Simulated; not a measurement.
**A rate constant, worked out**

An elementary step of C3H5NO, singlet (C₃H₅NO (NC=CC=O) → C₃H₅NO (N=CC=CO); H–N broken or loosened, H–O formed or tightened). The start structure is the reactant molecule, and the electronic barrier above it is 0.380 eV by CCSD(T) at an estimated basis limit (MP2 extrapolated from triple and quadruple zeta, plus CCSD(T) − MP2 in triple zeta). Basis: def2-TZVPP and def2-QZVPP; cores frozen in the correlated methods. Extrapolation: Hartree–Fock as exp(−7.88 √X), correlation as X^−2.97. Harmonic wavenumbers at PBE0-D4/def2-TZVP, in cm⁻¹:

Start: 263, 275, 281, 447, 462, 756, 788, 842, 1001, 1002, 1037, 1126, 1172, 1335, 1412, 1480, 1553, 1668, 1735, 2942, 3178, 3235, 3455, 3734.

Saddle: 1009i, 320, 390, 552, 664, 730, 762, 932, 994, 1040, 1049, 1128, 1220, 1231, 1333, 1402, 1517, 1654, 1672, 1898, 3113, 3115, 3255, 3608.

(1) Work out the transition-state-theory rate constant at 800 K from these numbers alone (harmonic vibrations; rotation, path degeneracy and anharmonicity left out), and the Wigner tunnelling factor. Use 1 cm⁻¹ = 1.2398 × 10⁻⁴ eV and k_B = 8.617 × 10⁻⁵ eV/K.

T1 diagnostic: at most 0.019.

Answers

(1) Zero-point energies, half the sums: start 35179/2 cm⁻¹ = 2.1808 eV; saddle, real modes only, 33579/2 cm⁻¹ = 2.0816 eV.
Barrier with zero-point energy: 0.380 + 2.0816 − 2.1808 = 0.2808 eV.
k_BT = 0.06894 eV, so the barrier is 4.07 k_BT.
Vibrational partition functions from the zero-point level, ln q = −Σ ln(1 − exp(−hν/k_BT)): start 6.054, saddle 4.434.
k = (k_BT/h) exp(ln q‡ − ln q) exp(−E0/k_BT), with log₁₀(k_BT/h in s⁻¹) = 13.22: log₁₀ k = 13.22 + (-1.620 − 4.07)/2.3026 = 10.75, so k ≈ 6 × 10^(10) s⁻¹.
Wigner factor: 1 + (hν‡/k_BT)²/24 = 1 + (1.81)²/24 = 1.14. A change of 1 kcal/mol (0.043 eV) in the barrier would change k by a factor of 1.9 at this temperature.

For scale, one of the runs: CCSD(T)/def2-TZVPP, 225 basis functions, launched by `dft run in.yaml --threads 4 --pin off --events-out ev --progress --plain --max-ram 9574MiB`. Time: 51 s of wall clock on 4 CPU threads of an Intel Xeon Platinum 8375C; the host was shared. Peak host memory: 4 GiB.
